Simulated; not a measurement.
How the TO(Γ) frequency of rock-salt TiN moves with the method

No measured value is used here.

| level (code) | value (cm⁻¹) | cell (Å³/atom) |
|---|---|---|
| LDA | 551 | 9.08 |
| PBE | ___ | 9.58 |
| PBEsol | 534 | 9.29 |
| PBE-D3(BJ) | 536 | 9.30 |
| r²SCAN | 521 | 9.48 |

**Question.** Fill in the missing entries.

**Answer.** 
- PBE, value (cm⁻¹): 504

The crystal itself was run without spin with LDA, PBE, PBEsol, PBE-D3(BJ), r²SCAN; a magnetic state was not tried in these runs. PBE-D3(BJ): the dispersion coefficients are held fixed in the derivatives. Each level is taken at its own relaxed cell. Cutoffs differ between the levels. The program's density-functional and Hartree–Fock values are scalar-relativistic unless marked +SOC, with PAW data made under PBE.
